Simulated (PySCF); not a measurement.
# N2 (nitrogen): CAM-B3LYP/def2-TZVPPD

Aim: the energy change on altering one bond length of N2 (nitrogen) at CAM-B3LYP/def2-TZVPPD, from 2 runs. Input form: a Python script.

The calculation is run with PySCF 2.14.0.

3 further runs of the same task are left out: 3 set aside as unsound or not needed. Runs told in other sessions of the task aren't counted.

## 1. The system as given

The species is N2 (2 atoms), meant as a singlet with charge 0. As SMILES, `N#N`. The shape is that of a PBE0-D4/def2-TZVP optimisation.

Bond lengths: N1–N2 1.090 Å.

## 2. The energy at CAM-B3LYP/def2-TZVPPD

Contents of run.py:

```python
from pyscf import gto, dft

system = gto.M(
    atom=[
    ('N', (0.465500, -0.150300, 0.239800)),
    ('N', (-0.465500, 0.150300, -0.239800)),
],
    verbose=3,
    basis='def2-tzvppd',
    max_memory=1860,
)

mf = dft.RKS(system, xc='cam-b3lyp')
mf.conv_tol = 1e-10
mf.grids.level = 5
mf.kernel()
if not mf.converged:
    mf = mf.newton().run(mf.mo_coeff, mf.mo_occ)

e_final = mf.e_tot
print('E(%s) = %.9f' % ('CAM-B3LYP', e_final))
```

Launch:

```console
$ OMP_NUM_THREADS=1 python run.py
```

Output:

```text
converged SCF energy = -109.529956190435
E(CAM-B3LYP) = -109.529956190
```

Run time: 5.1 s. Hardware: 1 thread of Arm Neoverse V1, shared host; peak memory 0.34 GiB.

## 3. The distorted shape, same level

Contents of run.py:

```python
from pyscf import gto, dft

mol = gto.M(
    atom='''
N      1.210296    -0.390779     0.623478
N     -0.465500     0.150300    -0.239800
''',
    basis='def2-tzvppd',
    spin=0,
    max_memory=1860,
    verbose=3,
)

calc0 = dft.RKS(mol, xc='cam-b3lyp')
calc0.grids.level = 5
calc0.conv_tol = 1e-10
calc0.kernel()
if not calc0.converged:
    calc0 = calc0.newton().run(calc0.mo_coeff, calc0.mo_occ)

etot = calc0.e_tot
print('E(%s) = %.9f' % ('CAM-B3LYP', etot))
```

Launch:

```console
$ OMP_NUM_THREADS=1 python run.py
```

Output:

```text
converged SCF energy = -109.063499024848
E(CAM-B3LYP) = -109.063499025
```

Wall time 5.4 s (1 thread of Arm Neoverse V1, shared host); peak memory 0.34 GiB.

## 4. Outcome

At CAM-B3LYP/def2-TZVPPD:

| quantity | value |
| --- | --- |
| first shape: total energy | -109.52996 Eh |
| first shape: dipole moment | 0.00 D |
| first shape: HOMO energy | -13.89 eV |
| first shape: LUMO energy | 0.76 eV |
| first shape: HOMO–LUMO gap | 14.65 eV |
| distorted shape: total energy | -109.06350 Eh |
| distorted shape: dipole moment | 0.00 D |
| distorted shape: HOMO energy | -10.54 eV |
| distorted shape: LUMO energy | -4.70 eV |
| distorted shape: HOMO–LUMO gap | 5.84 eV |
| energy change with the N1–N2 bond stretched from 1.090 to 1.961 Å | 12.693 eV |

In words: With the N1–N2 bond stretched from 1.090 to 1.961 Å the energy rises by 12.69 eV (293 kcal/mol). The first shape isn't relaxed at this level, so the change isn't measured from a minimum. A restricted reference can't describe the breaking bond well at this length.
